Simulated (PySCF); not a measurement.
These 8 structures share the formula C8H8O. Method used: PBE0-D3(BJ)/def2-SVP geometry optimisation, gas phase (PySCF 2.14.0). Energies are electronic, without zero-point or thermal terms, for one conformer each. No frequencies were run at this level. Point groups hold within 0.08 Å.

Task: Rank from lowest to highest electronic energy at this level (kJ/mol).
A. `[CH2:1]=[C:2]1[CH:3]=[CH:4][C:5]([C:6]([CH3:7])=[O:8])=[CH:9]1` with C4–C5–C6–C7 0°
B. 2,3-dihydrobenzofuran (`c1ccc2c(c1)CCO2`)
C. `[CH3:1][C:2](=[O:3])[c:4]1[cH:5][cH:6][cH:7][cH:8][cH:9]1` with C1–C2–C4–C5 1° (acetophenone)
D. `[cH:1]1[cH:2][cH:3][c:4]2[c:5]([cH:6]1)[CH2:7][O:8][CH2:9]2` with C4–C5–C7–O8 8°, C5–C7–O8–C9 -14°, C7–O8–C9–C4 14°, C3–C4–C9–O8 173°
E. `[CH3:1][c:2]1[cH:3][cH:4][cH:5][c:6]([CH:7]=[O:8])[cH:9]1` with C5–C6–C7–O8 0°
F. `Cc1cccccc1=O`
G. `[CH:1]#[C:2][C:3]#[C:4][C@H:5]([CH3:6])[C:7]([CH3:8])=[O:9]` with C4–C5–C7–C8 -40°
H. `[CH:1]#[C:2]/[CH:3]=[CH:4]/[CH:5]=[CH:6]/[C:7]([CH3:8])=[O:9]` with C3–C4–C5–C6 180°, C5–C6–C7–C8 180°

Result: C (0.0), E (13.5), B (14.1), D (38.4), F (106.5), A (153.8), H (314.3), G (386.9).

As drawn, the lowest has an aromatic ring, which the highest lacks; the highest has a C≡C bond, which the lowest lacks. Neighbours about 10 kJ/mol apart or less (Cc1cccc(C=O)c1 and c1ccc2c(c1)CCO2) can change places with a better method, another conformer or zero-point energy.

```csv
SMILES,E (Eh),E rel (kJ/mol),dipole (D),point group,"A, B, C (MHz)"
CC(=O)c1ccccc1,-384.18373,0.0,2.93,Cs,"3697, 1219, 922.1"
Cc1cccc(C=O)c1,-384.17860,13.5,3.63,–,"3581, 1128, 862.3"
c1ccc2c(c1)CCO2,-384.17835,14.1,1.67,Cs,"3681, 1557, 1109"
c1ccc2c(c1)COC2,-384.16912,38.4,1.44,Cs,"3730, 1506, 1089"
Cc1cccccc1=O,-384.14318,106.5,3.71,near Cs,"2657, 1617, 1012"
C=C1C=CC(C(C)=O)=C1,-384.12514,153.8,3.18,Cs,"4043, 1073, 852.7"
C#C/C=C/C=C/C(C)=O,-384.06404,314.3,2.75,Cs,"8319, 506.1, 478.5"
C#CC#C[C@H](C)C(C)=O,-384.03637,386.9,1.85,C1,"3274, 791.2, 667.0"
```

Task: As an exercise, what shares would exp(−E/RT) give at 1000 K from these electronic energies alone (no entropy, no degeneracies)?

Result: RT = 8.314 kJ/mol: CC(=O)c1ccccc1 71.9 %, Cc1cccc(C=O)c1 14.2 %, c1ccc2c(c1)CCO2 13.2 %, c1ccc2c(c1)COC2 0.7 %, Cc1cccccc1=O under 0.1 %, C=C1C=CC(C(C)=O)=C1 under 0.1 %, C#C/C=C/C=C/C(C)=O under 0.1 %, C#CC#C[C@H](C)C(C)=O under 0.1 %.

Time and hardware: 8 timed runs behind this (PBE0-D3(BJ)/def2-SVP geometry optimisation; inputs of 17 atoms) needed 39 s to 2.7 min of wall time each (median 71 s), on one thread of AMD EPYC 9R45 or Intel Xeon Platinum 8488C (where recorded). Some hosts were shared, so the times are rough.
